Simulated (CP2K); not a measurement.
**C2HClN− (SMILES N#C[CH-]Cl) at GFN0-xTB**

Aim: the energy change on altering one bond length of C2HClN− at GFN0-xTB, from 2 runs. 

The calculation is run with CP2K 2026.2.

4 further runs of the same task are left out: 1 that didn't finish, 3 set aside as unsound or not needed.

### Step 1. The system as given

C2HClN−: 5 atoms, total charge -1, spin state singlet. SMILES: `N#C[CH-]Cl`. Geometry: relaxed at GFN2-xTB.

Bond lengths: N1–C2 1.171 Å, C2–C3 1.364 Å, C3–Cl4 1.814 Å, C3–H5 1.089 Å. Angles: N1–C2–C3 168.9°, C2–C3–Cl4 113.9°, C2–C3–H5 117.2°, Cl4–C3–H5 107.7°.

### Step 2. Energy and gradient at GFN0-xTB

File molecule.xyz:

```xyz
5

N      0.859540    -0.216030     1.827650
C      0.403170    -0.135680     0.752770
C      0.100500     0.072150    -0.560490
Cl    -1.380790     1.086460    -0.822110
H      0.017580    -0.806900    -1.197820
```

File gas.inp:

```
&GLOBAL
  PROJECT_NAME gas
  RUN_TYPE ENERGY_FORCE
  PRINT_LEVEL MEDIUM
&END GLOBAL

&FORCE_EVAL
  METHOD QS
  &DFT
    CHARGE -1
    # Quickstep
    &QS
      METHOD XTB
      EPS_DEFAULT 1.0E-10
      &XTB
        GFN_TYPE 0
        CHECK_ATOMIC_CHARGES F
      &END XTB
    &END QS
    # no periodic images
    &POISSON
      PERIODIC NONE
      POISSON_SOLVER ANALYTIC
    &END POISSON
    &SCF
      SCF_GUESS ATOMIC
      EPS_SCF 1.0E-07
      MAX_SCF 150
      ADDED_MOS 2
      &DIAGONALIZATION
        ALGORITHM STANDARD
      &END DIAGONALIZATION
      &MIXING
        METHOD DIRECT_P_MIXING
        ALPHA 0.4
      &END MIXING
      &SMEAR ON
        METHOD FERMI_DIRAC
        ELECTRONIC_TEMPERATURE [K] 300
      &END SMEAR
    &END SCF
    &PRINT
      &MOMENTS
        PERIODIC F
        REFERENCE COM
        MAX_MOMENT 1
      &END MOMENTS
      &MO ON
        ENERGIES T
        OCCUPATION_NUMBERS T
        NDIGITS 6
        &EACH
          QS_SCF 0
        &END EACH
        ADD_LAST NUMERIC
      &END MO
      &HIRSHFELD OFF
      &END HIRSHFELD
    &END PRINT
  &END DFT
  &SUBSYS
    # box in angstrom
    &CELL
      ABC 12.2 11.9 13
      PERIODIC NONE
    &END CELL
    &TOPOLOGY
      COORD_FILE_NAME molecule.xyz
      COORD_FILE_FORMAT XYZ
      &CENTER_COORDINATES
      &END CENTER_COORDINATES
    &END TOPOLOGY
  &END SUBSYS
  # extra output
  &PRINT
    &FORCES ON
    &END FORCES
  &END PRINT
&END FORCE_EVAL
```

Launch:

```bash
$ OMP_NUM_THREADS=1 cp2k.psmp -i gas.inp > gas.out 2>&1
```

Output:

```text
CP2K| version string:                                       CP2K version 2026.2
[...]
 GLOBAL| Method name                                                        CP2K
[...]
 GLOBAL| Run type                                                   ENERGY_FORCE
[...]
                             - Atoms:                                          5
[...]
                             - Spherical basis functions:                     23
[...]
 Number of electrons:                                                         22
[...]
  Fermi energy:                                                -0.30811137280085
[...]
 TB_DIPOLE| Moment [Debye]         -3.50597406       1.56475989      -4.99414681
 TB_DIPOLE| Derivative [a.u.]       0.00000000       0.00000000       0.00000000
[...]
 ENERGY| Total FORCE_EVAL ( QS ) energy [hartree]            -13.423849815123150
 FORCES| Atomic forces [hartree/bohr]
 FORCES|   Atom     x               y               z               |f|
 FORCES|      1  9.44366748E-03 -1.30417379E-03  2.48048487E-02   2.65737510E-02
 FORCES|      2 -7.08897417E-03  5.68426660E-04 -3.21657675E-02   3.29425752E-02
 FORCES|      3 -5.52964969E-03 -2.55926550E-03  7.02567925E-03   9.29984056E-03
 FORCES|      4 -1.68097242E-03  4.38418239E-03 -1.08956809E-03   4.82015374E-03
 FORCES|      5  4.85592881E-03 -1.08916976E-03  1.42480768E-03   5.17652511E-03
 FORCES| Sum     4.33680869E-18 -8.58688121E-17  2.40476042E-16
 FORCES| Total atomic force                                       2.55384000E-16
[...]
```

Wall time 0.84 s (1 thread of Intel Xeon 6975P-C (Granite Rapids), shared host); peak memory 0.19 GiB.

### Step 3. The distorted shape, same level

molecule.xyz, as its differences from that of step 2:

```diff
@@ -2,3 +2,3 @@
 
-N      0.859540    -0.216030     1.827650
+N      1.133355    -0.264239     2.472561
 C      0.403170    -0.135680     0.752770
```

File calc.inp:

```
&FORCE_EVAL
  METHOD Quickstep
  &DFT
    CHARGE -1
    # Quickstep
    &QS
      METHOD XTB
      EPS_DEFAULT 1.0E-10
      &XTB
        GFN_TYPE 0
        CHECK_ATOMIC_CHARGES F
      &END XTB
    &END QS
    # isolated system
    &POISSON
      PERIODIC NONE
      POISSON_SOLVER ANALYTIC
    &END POISSON
    &SCF
      SCF_GUESS ATOMIC
      EPS_SCF 1.0E-07
      MAX_SCF 150
      ADDED_MOS 2
      &DIAGONALIZATION
        ALGORITHM STANDARD
      &END DIAGONALIZATION
      &MIXING
        METHOD DIRECT_P_MIXING
        ALPHA 0.4
      &END MIXING
      &SMEAR ON
        METHOD FERMI_DIRAC
        ELECTRONIC_TEMPERATURE [K] 300
      &END SMEAR
    &END SCF
    &PRINT
      &MOMENTS
        PERIODIC F
        REFERENCE COM
        MAX_MOMENT 1
      &END MOMENTS
      &MO ON
        ENERGIES T
        OCCUPATION_NUMBERS T
        NDIGITS 6
        &EACH
          QS_SCF 0
        &END EACH
        ADD_LAST NUMERIC
      &END MO
      &HIRSHFELD OFF
      &END HIRSHFELD
    &END PRINT
  &END DFT
  # atoms, cell and kinds
  &SUBSYS
    # box in angstrom
    &CELL
      ABC 12.5 11.9 13.7
      PERIODIC NONE
    &END CELL
    &TOPOLOGY
      COORD_FILE_NAME molecule.xyz
      COORD_FILE_FORMAT XYZ
      &CENTER_COORDINATES
      &END CENTER_COORDINATES
    &END TOPOLOGY
  &END SUBSYS
  # extra output
  &PRINT
    &FORCES ON
    &END FORCES
  &END PRINT
&END FORCE_EVAL

&GLOBAL
  PROJECT_NAME calc
  RUN_TYPE ENERGY_FORCE
  PRINT_LEVEL MEDIUM
&END GLOBAL
```

Launch:

```bash
$ OMP_NUM_THREADS=1 cp2k.psmp -i calc.inp > calc.out 2>&1
```

Output:

```text
CP2K| version string:                                       CP2K version 2026.2
[...]
 GLOBAL| Method name                                                        CP2K
[...]
 GLOBAL| Run type                                                   ENERGY_FORCE
[...]
                             - Atoms:                                          5
[...]
                             - Spherical basis functions:                     23
[...]
 Number of electrons:                                                         22
[...]
  Fermi energy:                                                -0.38574384503307
[...]
 TB_DIPOLE| Moment [Debye]        -10.37234622       3.79196881     -20.76861661
 TB_DIPOLE| Derivative [a.u.]       0.00000000       0.00000000       0.00000000
[...]
 ENERGY| Total FORCE_EVAL ( QS ) energy [hartree]            -13.263556835128387
 FORCES| Atomic forces [hartree/bohr]
 FORCES|   Atom     x               y               z               |f|
 FORCES|      1 -1.49424055E-02  6.62517212E-03 -4.48870544E-02   4.77704515E-02
 FORCES|      2  2.46990225E-03  5.42473589E-04 -2.87607423E-02   2.88716988E-02
 FORCES|      3 -1.90203239E-02 -7.17924648E-03  7.18740490E-02   7.46939972E-02
 FORCES|      4  1.89815850E-02 -4.12070804E-03 -1.40667607E-04   1.94242270E-02
 FORCES|      5  1.25112421E-02  4.13230881E-03  1.91441533E-03   1.33143585E-02
 FORCES| Sum     5.72458747E-17 -9.54097912E-18 -5.81132364E-17
 FORCES| Total atomic force                                       8.21295848E-17
[...]
```

Wall time 0.84 s (1 thread of Intel Xeon 6975P-C (Granite Rapids), shared host); peak memory 0.19 GiB.

### Step 4. Outcome

At GFN0-xTB:

```
                                                         quantity         value
                                        first shape: total energy  -13.42385 Eh
                                         first shape: HOMO energy     -10.44 eV
                                         first shape: LUMO energy      -7.49 eV
                                       first shape: HOMO–LUMO gap       2.95 eV
                                   first shape: dispersion energy  -3.47 kJ/mol
                            first shape: largest force on an atom    1.694 eV/Å
                                    distorted shape: total energy  -13.26356 Eh
                                     distorted shape: HOMO energy     -11.30 eV
                                     distorted shape: LUMO energy      -9.70 eV
                                   distorted shape: HOMO–LUMO gap       1.60 eV
                               distorted shape: dispersion energy  -3.25 kJ/mol
                        distorted shape: largest force on an atom    3.841 eV/Å
energy change with the N1–C2 bond stretched from 1.171 to 1.873 Å      4.362 eV
```

What this shows: With the N1–C2 bond stretched from 1.171 to 1.873 Å the energy rises by 4.36 eV (421 kJ/mol). The first shape isn't relaxed at this level, so the change isn't measured from a minimum. The largest force (first shape) is 1.69 eV/Å: the shape isn't a stationary point for this species at this level.
